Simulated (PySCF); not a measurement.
# B2PLYP/6-311+G(d,p) run of C2H4O2 (SMILES CC(=O)O)

Aim: the vertical ionisation energy of C2H4O2 at B2PLYP/6-311+G**, from 2 runs. The job is set up through a Python script.

Program for the calculation: PySCF 2.14.0.

2 further runs of the same task are left out: 2 set aside as unsound or not needed. Runs told in other sessions of the task aren't counted.

### 1 The molecule

C2H4O2 has 8 atoms, charge 0, and is taken as a singlet. As SMILES, `CC(=O)O`. Geometry: relaxed at PBE0-D4/def2-TZVP. This is one conformer, not always the lowest.

Bond lengths: C1–C2 1.495 Å, C2–O3 1.200 Å, C2–O4 1.346 Å, C1–H5 1.092 Å, C1–H6 1.092 Å, C1–H7 1.087 Å, O4–H8 0.968 Å. Angles: C1–C2–O3 126.0°, C1–C2–O4 111.6°, O3–C2–O4 122.4°, C2–C1–H5 109.8°, C2–C1–H6 109.8°, C2–C1–H7 109.6°, C2–O4–H8 106.4°, H5–C1–H6 107.3°, H5–C1–H7 110.2°, H6–C1–H7 110.2°.

### 2 The energy at B2PLYP/6-311+G(d,p)

job.py reads:

```python
from pyscf import gto, dft, mp

mol = gto.Mole()
mol.atom = '''
C   -0.014500   0.930100  -0.238800
C    0.292500  -0.474400   0.172400
O    1.373300  -0.900900   0.472400
O   -0.812400  -1.243900   0.171800
H   -0.453400   0.934500  -1.238300
H   -0.751800   1.361000   0.441100
H    0.897000   1.521400  -0.227000
H   -0.530700  -2.127900   0.446200
'''
mol.charge = 0
mol.verbose = 3
mol.max_memory = 1860
mol.basis = '6-311+g**'
mol.build()

myscf = dft.RKS(mol, xc='0.53*HF + 0.47*B88, 0.73*LYP')
myscf.conv_tol = 1e-10
myscf.grids.level = 5
myscf.kernel()
if not myscf.converged:
    myscf = myscf.newton().run(myscf.mo_coeff, myscf.mo_occ)

pt = mp.MP2(myscf, frozen=4).run()
e_final = myscf.e_tot + 0.27 * pt.e_corr
print('PT2 part  %.8f' % (0.27 * pt.e_corr))
print('E = %.10f Eh' % e_final)
```

On the command line:

```bash
$ OMP_NUM_THREADS=1 python job.py
```

Output:

```text
converged SCF energy = -228.731475551224
E(RMP2) = -229.573434918158  E_corr = -0.84195936693384
E(SCS-RMP2) = -229.550428064374  E_corr = -0.818952513150134
PT2 part  -0.22732903
E = -228.9588045803 Eh
```

Wall time 24 s (1 thread of Arm Neoverse V2, shared host); peak memory 0.59 GiB.

### 3 The doublet cation

job.py reads:

```python
from pyscf import gto, dft, mp

mol = gto.Mole()
mol.atom = '''
C     -0.014500     0.930100    -0.238800
C      0.292500    -0.474400     0.172400
O      1.373300    -0.900900     0.472400
O     -0.812400    -1.243900     0.171800
H     -0.453400     0.934500    -1.238300
H     -0.751800     1.361000     0.441100
H      0.897000     1.521400    -0.227000
H     -0.530700    -2.127900     0.446200
'''
mol.max_memory = 1860
mol.basis = '6-311+g**'
mol.spin = 1
mol.verbose = 4
mol.charge = 1
mol.build()

ks = dft.UKS(mol)
ks.xc = '0.53*HF + 0.47*B88, 0.73*LYP'
ks.grids.level = 5
ks.conv_tol = 1e-10
ks.kernel()
if not ks.converged:
    ks = ks.newton().run(ks.mo_coeff, ks.mo_occ)

pt = mp.MP2(ks, frozen=4).run()
energy = ks.e_tot + 0.27 * pt.e_corr
print('PT2 part  %.8f' % (0.27 * pt.e_corr))
print('Final energy', energy)
```

On the command line:

```bash
$ OMP_NUM_THREADS=1 python job.py
```

Output:

```text
PySCF version 2.14.0

[... 59 lines left out ...]
WARN: HOMO -0.382277559836119 >= LUMO -0.382277559836115
[... 66 lines left out ...]
converged SCF energy = -228.349335770001  <S^2> = 0.75933521  2S+1 = 2.0093135
[... 1 line left out ...]
******** <class 'pyscf.mp.ump2.UMP2'> ********
nocc = (np.int64(12), np.int64(11)), nmo = (108, 108)
frozen orbitals 4
E(UMP2) = -229.133096806738  E_corr = -0.783761036736891
E(SCS-UMP2) = -229.112530860186  E_corr = -0.76319509018462
E_corr(same-spin) = -0.20459786988421
E_corr(oppo-spin) = -0.579163166852681
PT2 part  -0.21161548
Final energy -228.56095124992038
```

It took 59 s on 1 thread of Arm Neoverse V2, shared host; peak memory 0.61 GiB.

### 4 Results

Level: B2PLYP/6-311+G**, 4 core orbitals frozen.

```
                                                                quantity          value
                                            singlet C2H4O2: total energy  -228.95880 Eh
                                singlet C2H4O2: dipole moment (SCF part)         1.83 D
                       singlet C2H4O2: HOMO energy (SCF part's orbitals)       -9.85 eV
                       singlet C2H4O2: LUMO energy (SCF part's orbitals)        0.70 eV
                     singlet C2H4O2: HOMO–LUMO gap (SCF part's orbitals)       10.55 eV
                                            doublet cation: total energy  -228.56095 Eh
doublet cation: HOMO energy (SCF part's orbitals) (highest over α and β)      -19.06 eV
 doublet cation: LUMO energy (SCF part's orbitals) (lowest over α and β)      -11.05 eV
                                                    doublet cation: ⟨S²⟩          0.759
                      vertical ionisation energy (to the doublet cation)      10.826 eV
```

**Reading.** Removing an electron at fixed nuclei costs 10.83 eV (1045 kJ/mol). −ε(HOMO) before ionisation, 9.85 eV, is 0.98 eV below this ionisation energy. Mulliken charges (doublet cation) run from -0.39 on C1 to +0.31 on H8; in a basis this large or diffuse they mean little.
